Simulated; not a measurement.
Diatomic CCl, multiplicity 2 (the spin of the measured ground state).

D_e counts from the fitted minimum to each atom's lowest state at the same level, without counterpoise.

Cores are frozen in the correlated methods.

Programs: an electronic-structure code (Gaussian orbitals). Values without a source in brackets are computed.

PBE/def2-TZVPP gives 4.757 eV for the bond energy D_e.

Question: Where do these levels fall relative to PBE: r2SCAN/def2-TZVPP, B3LYP/def2-TZVPP, wB97M-V/def2-TZVPP, B2PLYP/def2-TZVPP, CCSD(T)/def2-QZVPP.

Answer: r2SCAN/def2-TZVPP -0.362; B3LYP/def2-TZVPP -0.538; wB97M-V/def2-TZVPP -0.462; B2PLYP/def2-TZVPP -0.587; CCSD(T)/def2-QZVPP -0.643 eV. 0 of 5 lie above PBE; the widest gap is to CCSD(T)/def2-QZVPP.

The program is an electronic-structure code.
